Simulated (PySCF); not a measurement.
# Shieldings and the share of exact exchange

Molecule: `N#CC1CC1`, C4H5N.

Bonds (- single, = double, # triple, : aromatic): N1#C2 1.159 Å, C2-C3 1.438 Å, C3-C4 1.512 Å, C4-C5 1.489 Å, C5-C3 1.511 Å. C3 carries H6; C4 carries H7, H8; C5 carries H9, H10. H7, H9 are cis to C2 on the ring; H8, H10 are trans to C2 on the ring.

GIAO shieldings (ppm, equivalent atoms averaged) in PySCF 2.14.0 with density-fitted response routines on the PBE0-D3(BJ)/def2-SVP geometry, basis pcSseg-2, gas phase, non-relativistic:

```tsv
functional	exact exchange (%)	σ(C4/C5)	σ(C3)
BLYP	0	164.7	176.4
BP86	0	168.8	179.7
PBE	0	169.1	180.1
B3LYP	20	169.7	181.4
mPW1PW91	25	174.0	185.1
BHandHLYP	50	176.1	188.3
HF	100	185.4	198.7
```

Task: Fit each shielding as a line in the percentage of exact exchange.

Result: σ(C4/C5) = 167.6 + 0.18 x (rms 1.6 ppm); σ(C3) = 178.7 + 0.20 x (rms 1.3 ppm). The functionals also differ in their semilocal parts, which the line can't hold; Hartree–Fock has no correlation at all.

Task: What does the line predict for PBE0 (25 %), and what does the run give?

Result: σ(C4/C5): 172.1 predicted, 174.8 computed; σ(C3): 183.7 predicted, 185.9 computed ppm.

Timing: 8 timed runs behind this (inputs of 10 atoms) took 20 to 51 s of wall time each (median 38 s), on one thread of AMD EPYC 9R45 or Arm Neoverse N1 (where recorded). Of these: HF/pcSseg-2 NMR shielding, 20 s; BLYP/pcSseg-2 NMR shielding, 51 s. Each time covers all that its run computed. Some hosts were shared with other jobs, which can slow a run.
